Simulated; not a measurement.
The same path of C2H5O (8 atoms, charge -1, multiplicity 1) was run twice with different band settings. Lost on the way: C1–H4. Made: C2–H4.

Method: UKS r2SCANh-D4/6-31G.

Relaxed end points:

```xyz
8
Properties=species:S:1:pos:R:3
C -0.313 0.739 -0.337
C 0.066 -0.743 -0.317
O 0.755 -0.919 1.089
H -0.967 0.933 -1.209
H 0.579 1.384 -0.461
H -0.847 1.155 0.564
H -0.903 -1.292 -0.158
H 1.629 -1.257 0.829
```

```xyz
8
Properties=species:S:1:pos:R:3
C -0.346 1.014 0.026
C -0.318 -0.348 -0.367
O 0.901 -1.413 0.304
H -0.072 -0.534 -1.420
H 0.418 1.694 -0.363
H -0.729 1.273 1.017
H -1.183 -0.952 -0.064
H 1.329 -0.733 0.867
```

Common settings: movable images 7; spring 5.0 eV/Å²; start path through a guess of the saddle point; force threshold 0.05 eV/Å; iteration limit 60; end points relaxed.

| run | climbing image | optimiser |
| --- | --- | --- |
| 1 | yes | quadratic models (default) |
| 2 | from the first iteration | fire |

(1) What does each run give, and how far can it be trusted?

## Answers

(1) Run 1: converged after 8 iterations, highest image 1.793 eV above the first end. A vibrational analysis at the climbing image gives one clearly imaginary mode, 1438i cm⁻¹: a first-order saddle point.
Run 2: converged after 38 iterations, highest image 1.793 eV above the first end. Another band between the same ends (7 images) ends at a top of the same energy, where a vibrational analysis finds 1 clearly imaginary mode.
The orbitals stay closed-shell, which can raise the energy where a bond breaks towards radicals; this wasn't checked here. Limits of this set-up: no polarisation functions, an anion without diffuse functions, the dipole of an ion depends on the origin.

Wall times: r2SCANh-D4/6-31G relaxation (2 runs, 8 atoms), 26 to 30 s each; r2SCANh-D4/6-31G vibrational analysis, 87 s; r2SCANh-D4/6-31G path search (2 runs, 8 atoms), 3.1 to 13 min each. They ran on one thread of Arm Neoverse V1. Launch command: `dft run input.yaml --threads 1 --pin off --max-ram 2048MiB --backend cpu --events-out ev --progress --plain --runs-dir out`. Each time covers all that its run computed. The hosts were shared with other jobs. The program was a development build.
